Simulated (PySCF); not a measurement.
Input of a run (PBE0-D3(BJ)/def2-TZVP geometry optimisation, gas phase (PySCF 2.14.0)), started from GFN2-xTB:
```
{"job": {"xc": "PBE0", "basis": "def2-TZVP", "d3": "d3bj", "grid": 2, "shake": 0.01, "kind": "geom"}, "charge": 0, "multiplicity": 1}
O     -1.128870    -1.105540    -0.769710
C     -0.735850    -0.170110    -0.168280
F     -1.551620     0.771990     0.347860
C      0.764180     0.167750     0.156490
O      1.147460     1.073040     0.757340
F      1.528860    -0.767140    -0.368360
```

Output (energies in Eh, forces in Eh/bohr):
```
step   0  E = -426.09224501  max force = 0.033164
step   1  E = -426.09057088  max force = 0.018614
step   2  E = -426.09328157  max force = 0.012579
step   3  E = -426.09415143  max force = 0.007333
step   4  E = -426.09417990  max force = 0.008710
step   5  E = -426.09449840  max force = 0.000968
step   6  E = -426.09450228  max force = 0.000351
optimisation converged
```

**Question.** Summarise the run.

**Answer.** The energy falls by 5.9 kJ/mol over 7 energy and gradient evaluations, the largest force component goes from 0.0332 to 3.5e-04 Eh/bohr, and the atoms move by 0.025 Å rms after alignment. The bond that changes most is C2–C4 (both ends acyl halide carbon), which shortens by 0.040 Å. Bonds longer at the end by more than 0.005 Å: 1 of 5; shorter: 3. The energy rose by more than 1e-6 Eh at step 1.

**Question.** What are the final bond lengths?

**Answer.** O1=C2 1.174 Å, C2–F3 1.321 Å, C2–C4 1.531 Å, C4=O5 1.175 Å, C4–F6 1.320 Å. Numbering counts from 1 in the input's order; the species is `O=C(F)C(=O)F` (oxalyl fluoride).

The run used 186 basis functions and 57 SCF cycles in all. On an Arm Neoverse V2 with one thread, on a shared host, this took 58 s wall and 0.74 GiB of memory at its peak.

PBE0-D3(BJ)/def2-TZVP frequencies: not computed here. The numbers are those of one conformer.

Shape of the structure used: `[O:1]=[C:2]([F:3])[C:4](=[O:5])[F:6]`: O1–C2–C4–O5 180°.
